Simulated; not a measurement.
Reaction (substitution at a C–C bond): `CC(=S)C(C)F` + NH₃ → `CC(N)=S` + `CCF`

Isolated molecules relaxed with PBE0-D4/def2-TZVP; ΔE leaves out vibrations. CCSD(T)/CBS adds triple-zeta CCSD(T) − MP2 to the extrapolated MP2 energy (def2 sets, frozen cores). This one scheme is used for every species. Each species was taken in one conformer, which may not be the lowest.

```csv
species,CCSD(T)/CBS(def2) energy (Eh)
`CC(=S)C(C)F`,-653.97485
NH₃,-56.50880
`CC(N)=S`,-531.59204
`CCF`,-178.90141
```

Task: Work out ΔE.

Result: ΔE = (-531.59204) + (-178.90141) − (-653.97485) − (-56.50880) = -0.00980 Eh = -0.27 eV.

Largest T1 diagnostic among the species: 0.016.

The D4 term adds +0.08 eV with B3LYP and +0.05 eV with PBE0; it sums over pairs of atoms, weighted by their polarisabilities, and B3LYP, whose exchange is more repulsive, gets the larger term. In def2-TZVPP, CCSD(T) changes the Hartree–Fock value by +0.28 eV (the triples alone add +0.03 eV) and MP2 changes it by +0.28 eV.

B3LYP here is the variant with VWN-RPA as its local correlation; programs differ in this.

Wall-clock times of runs on species here: PBE0-D4/def2-TZVP vibrational analysis (3 runs), 7.5 s to 1.7 min each. They ran on 2 threads of AMD EPYC 7R13 or Arm Neoverse V2 (where recorded). Some shared hosts; development build.
